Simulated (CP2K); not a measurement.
# r2SCAN/6-31G(d) (spherical functions) run of C3H6O2 (ethyl formate)

What is the energy change on altering one bond length of C3H6O2 (ethyl formate) at r2SCAN/6-31G* (spherical functions)? 

The calculation is run with CP2K 2026.2.

## Step 1: The system as given

C3H6O2: 11 atoms, total charge 0, spin state singlet. As SMILES, `CCOC=O`. Geometry: relaxed at PBE0-D4/def2-TZVP. This is one conformer, not always the lowest.

Bond lengths: C1–C2 1.508 Å, C2–O3 1.438 Å, O3–C4 1.329 Å, C4–O5 1.197 Å, C1–H6 1.092 Å, C1–H7 1.091 Å, C1–H8 1.092 Å, C2–H9 1.091 Å, C2–H10 1.090 Å, C4–H11 1.100 Å. Some angles: C1–C2–O3 111.3°, C2–O3–C4 116.4°, O3–C4–O5 126.3°, C1–C2–H9 111.3°, C1–C2–H10 111.5°, O3–C2–H9 108.7°, O3–C2–H10 104.4°, C2–C1–H6 109.6°, C2–C1–H7 110.8°, C2–C1–H8 110.9°.

## Step 2: A single-point energy at r2SCAN/6-31G(d) (spherical functions)

The input, qs.inp:

```
&FORCE_EVAL
  METHOD QS
  &DFT
    BASIS_SET_FILE_NAME ./6_31gs.basis
    POTENTIAL_FILE_NAME POTENTIAL
    CHARGE 0
    MULTIPLICITY 1
    # Quickstep
    &QS
      METHOD GAPW
      EPS_DEFAULT 1.0E-10
    &END QS
    # real-space grids
    &MGRID
      CUTOFF 280
      REL_CUTOFF 50
      NGRIDS 4
    &END MGRID
    &POISSON
      PERIODIC NONE
      POISSON_SOLVER MULTIPOLE
    &END POISSON
    &SCF
      SCF_GUESS ATOMIC
      EPS_SCF 1.0E-07
      MAX_SCF 150
      ADDED_MOS 3
      &DIAGONALIZATION
        ALGORITHM STANDARD
      &END DIAGONALIZATION
      &MIXING
        METHOD BROYDEN_MIXING
        ALPHA 0.3
        NBUFFER 4
      &END MIXING
    &END SCF
    &XC
      &XC_FUNCTIONAL
        &MGGA_X_R2SCAN
        &END MGGA_X_R2SCAN
        &MGGA_C_R2SCAN
        &END MGGA_C_R2SCAN
      &END XC_FUNCTIONAL
    &END XC
    # extra output
    &PRINT
      &MOMENTS
        PERIODIC F
        REFERENCE COM
        MAX_MOMENT 1
      &END MOMENTS
      &MO ON
        ENERGIES T
        OCCUPATION_NUMBERS T
        NDIGITS 6
        &EACH
          QS_SCF 0
        &END EACH
        ADD_LAST NUMERIC
      &END MO
      &LOWDIN ON
      &END LOWDIN
      &HIRSHFELD OFF
      &END HIRSHFELD
    &END PRINT
  &END DFT
  &SUBSYS
    # box in angstrom
    &CELL
      ABC [angstrom] 9.6 10.1 12
      PERIODIC NONE
    &END CELL
    &COORD
      UNIT bohr
      C     -0.5659730    -0.9919172     2.3288985
      C      0.3038680     1.2549671     0.8054013
      O     -0.9272886     1.3445401    -1.6157158
      C      0.1082813    -0.0279679    -3.4470494
      O      1.9621026    -1.3118479    -3.2748954
      H      0.2959311    -0.9346585     4.2038847
      H     -0.0088817    -2.7550317     1.4184284
      H     -2.6159479    -0.9737759     2.5592561
      H      2.3442053     1.2137711     0.5102261
      H     -0.2167516     3.0303648     1.7117139
      H     -1.0094917     0.2023897    -5.1846526
    &END COORD
    &TOPOLOGY
      &CENTER_COORDINATES
      &END CENTER_COORDINATES
    &END TOPOLOGY
    &KIND C
      BASIS_SET 6-31Gs
      POTENTIAL ALL
      LEBEDEV_GRID 194
      RADIAL_GRID 100
    &END KIND
    &KIND O
      BASIS_SET 6-31Gs
      POTENTIAL ALL
      LEBEDEV_GRID 194
      RADIAL_GRID 100
    &END KIND
    &KIND H
      BASIS_SET 6-31Gs
      POTENTIAL ALL
      LEBEDEV_GRID 194
      RADIAL_GRID 100
    &END KIND
  &END SUBSYS
&END FORCE_EVAL
&GLOBAL
  PROJECT_NAME qs
  RUN_TYPE ENERGY
  PRINT_LEVEL MEDIUM
&END GLOBAL
```

Started as:

```sh
$ OMP_NUM_THREADS=1 cp2k.psmp -i qs.inp -o qs.out
```

Output:

```text
CP2K| version string:                                       CP2K version 2026.2
[...]
 GLOBAL| Method name                                                        CP2K
[...]
 GLOBAL| Run type                                                         ENERGY
[...]
 DFT| Spin restricted Kohn-Sham (RKS) calculation                            RKS
 DFT| Multiplicity                                                             1
[...]
 DFT| Charge                                                                   0
[...]
 FUNCTIONAL| MGGA_X_R2SCAN:
[...]
 FUNCTIONAL| MGGA_C_R2SCAN:
[...]
 QS| Method:                                                                GAPW
[...]
 QS| Density cutoff [a.u.]:                                                140.0
[...]
 QS| Relative density cutoff [a.u.]:                                        25.0
[...]
                             - Atoms:                                         11
[...]
                             - Spherical basis functions:                     82
[...]
 Number of electrons:                                                         40
[...]
     1 NoMix/Diag. 0.30E+00    1.6     0.57150533      -269.0530005369 -2.69E+02
[...]
    31 Broy./Diag. 0.30E+00    1.7     0.00000006      -268.2232150289  4.65E-07
  *** SCF run converged in    31 steps ***
[...]
  Overlap energy of the core charge distribution:               0.00000775204674
  Self energy of the core charge distribution:               -241.62132406610706
  Core Hamiltonian energy:                                    -31.69333920620800
  Hartree energy:                                              80.38841444681898
  Exchange-correlation energy:                                -14.87930881945394
[...]
                     Mulliken Population Analysis
 #  Atom  Element  Kind  Atomic population                           Net charge
       1     C        1          6.550522                             -0.550522
       2     C        1          6.093904                             -0.093904
       3     O        2          8.418397                             -0.418397
       4     C        1          5.628006                              0.371994
       5     O        2          8.413060                             -0.413060
       6     H        3          0.816333                              0.183667
       7     H        3          0.794638                              0.205362
       8     H        3          0.811378                              0.188622
       9     H        3          0.805565                              0.194435
      10     H        3          0.817179                              0.182821
      11     H        3          0.851019                              0.148981
 # Total charge                             40.000000                 -0.000000
[...]
  Dipole moment [Debye]
    X= -0.1063087E+01 Y=  0.9597166E+00 Z=  0.1284345E+01  Total=      1.9237337
 ENERGY| Total FORCE_EVAL ( QS ) energy [hartree]           -268.223215028887807
[...]
```

Run time: 55 s. Hardware: 1 thread of Arm Neoverse V1, shared host; peak memory 0.94 GiB.

## Step 3: The distorted shape, same level

The input, mol.inp:

```
&GLOBAL
    PROJECT_NAME mol
    RUN_TYPE ENERGY
    PRINT_LEVEL MEDIUM
&END GLOBAL
&FORCE_EVAL
    METHOD QUICKSTEP
    &DFT
        BASIS_SET_FILE_NAME ./6_31gs.basis
        POTENTIAL_FILE_NAME POTENTIAL
        &QS
            METHOD GAPW
            EPS_DEFAULT 1.0E-10
        &END QS
        ! real-space grids
        &MGRID
            CUTOFF 280
            REL_CUTOFF 50
            NGRIDS 4
        &END MGRID
        &POISSON
            PERIODIC NONE
            POISSON_SOLVER MULTIPOLE
        &END POISSON
        &SCF
            SCF_GUESS ATOMIC
            EPS_SCF 1.0E-06
            MAX_SCF 30
            &OT
                MINIMIZER DIIS
                PRECONDITIONER FULL_ALL
            &END OT
            &OUTER_SCF
                EPS_SCF 1.0E-06
                MAX_SCF 5
            &END OUTER_SCF
        &END SCF
        &XC
            &XC_FUNCTIONAL
                &MGGA_X_R2SCAN
                &END MGGA_X_R2SCAN
                &MGGA_C_R2SCAN
                &END MGGA_C_R2SCAN
            &END XC_FUNCTIONAL
        &END XC
        ! extra output
        &PRINT
            &MOMENTS
                PERIODIC F
                REFERENCE COM
                MAX_MOMENT 1
            &END MOMENTS
            &MO_CUBES
                NLUMO 1
                NHOMO -1
                WRITE_CUBE F
            &END MO_CUBES
            &LOWDIN ON
            &END LOWDIN
            &HIRSHFELD OFF
            &END HIRSHFELD
        &END PRINT
    &END DFT
    ! atoms, cell and kinds
    &SUBSYS
        &CELL
            ABC 9.6 10.1 12.3
            PERIODIC NONE
        &END CELL
        &COORD
            UNIT bohr
            C     -0.8766780    -0.5801195     2.8783590
            C     -0.0068370     1.6667649     1.3548618
            O     -1.2379936     1.7563379    -1.0662553
            C      0.1082813    -0.0279679    -3.4470494
            O      1.9621026    -1.3118479    -3.2748954
            H     -0.0147739    -0.5228608     4.7533453
            H     -0.3195867    -2.3432339     1.9678890
            H     -2.9266529    -0.5619781     3.1087166
            H      2.0335003     1.6255689     1.0596866
            H     -0.5274566     3.4421626     2.2611745
            H     -1.0094917     0.2023897    -5.1846526
        &END COORD
        &TOPOLOGY
            &CENTER_COORDINATES
            &END CENTER_COORDINATES
        &END TOPOLOGY
        &KIND C
            BASIS_SET 6-31Gs
            POTENTIAL ALL
            LEBEDEV_GRID 194
            RADIAL_GRID 100
        &END KIND
        &KIND O
            BASIS_SET 6-31Gs
            POTENTIAL ALL
            LEBEDEV_GRID 194
            RADIAL_GRID 100
        &END KIND
        &KIND H
            BASIS_SET 6-31Gs
            POTENTIAL ALL
            LEBEDEV_GRID 194
            RADIAL_GRID 100
        &END KIND
    &END SUBSYS
&END FORCE_EVAL
```

Started as:

```sh
$ OMP_NUM_THREADS=1 cp2k.psmp -i mol.inp > mol.out 2>&1
```

Output, cut to the lines that bear on the results:

```text
CP2K| version string:                                       CP2K version 2026.2
[...]
 GLOBAL| Method name                                                        CP2K
[...]
 GLOBAL| Run type                                                         ENERGY
[...]
 DFT| Spin restricted Kohn-Sham (RKS) calculation                            RKS
 DFT| Multiplicity                                                             1
[...]
 DFT| Charge                                                                   0
[...]
 FUNCTIONAL| MGGA_X_R2SCAN:
[...]
 FUNCTIONAL| MGGA_C_R2SCAN:
[...]
 QS| Method:                                                                GAPW
[...]
 QS| Density cutoff [a.u.]:                                                140.0
[...]
 QS| Relative density cutoff [a.u.]:                                        25.0
[...]
                             - Atoms:                                         11
[...]
                             - Spherical basis functions:                     82
[...]
 Number of electrons:                                                         40
[...]
     1 OT DIIS     0.15E+00    1.5     0.38543462      -246.9571577657 -2.47E+02
[...]
     8 OT DIIS     0.15E+00    1.7     0.00000028      -268.1729169886 -2.58E-10
  *** SCF run converged in     8 steps ***
[...]
  Overlap energy of the core charge distribution:               0.00000766979415
  Self energy of the core charge distribution:               -241.62132406610706
  Core Hamiltonian energy:                                    -32.23058687418893
  Hartree energy:                                              80.87426634852579
  Exchange-correlation energy:                                -14.71957346147895
[...]
                     Mulliken Population Analysis
 #  Atom  Element  Kind  Atomic population                           Net charge
       1     C        1          6.536508                             -0.536508
       2     C        1          6.053089                             -0.053089
       3     O        2          8.513114                             -0.513114
       4     C        1          5.675932                              0.324068
       5     O        2          8.308831                             -0.308831
[...]
 HOMO - LUMO gap [eV] :    4.573395
 ENERGY| Total FORCE_EVAL ( QS ) energy [hartree]           -268.172916988565078
[...]
```

It took 64 s on 1 thread of Arm Neoverse V1, shared host; peak memory 0.68 GiB.

## Step 4: Summary of results

Level: r2SCAN/6-31G* (spherical functions).

| quantity | value |
| --- | --- |
| first shape: total energy | -268.22322 Eh |
| first shape: dipole moment | 1.92 D |
| first shape: HOMO energy | -6.61 eV |
| first shape: LUMO energy | -0.37 eV |
| first shape: HOMO–LUMO gap | 6.24 eV |
| distorted shape: total energy | -268.17292 Eh |
| distorted shape: dipole moment | 0.46 D |
| distorted shape: HOMO energy | -6.37 eV |
| distorted shape: LUMO energy | -1.80 eV |
| distorted shape: HOMO–LUMO gap | 4.57 eV |
| energy change with the O3–C4 bond stretched from 1.329 to 1.728 Å | 1.369 eV |

**Reading.** With the O3–C4 bond stretched from 1.329 to 1.728 Å the energy rises by 1.37 eV (132 kJ/mol). The first shape isn't relaxed at this level, so the change isn't measured from a minimum.
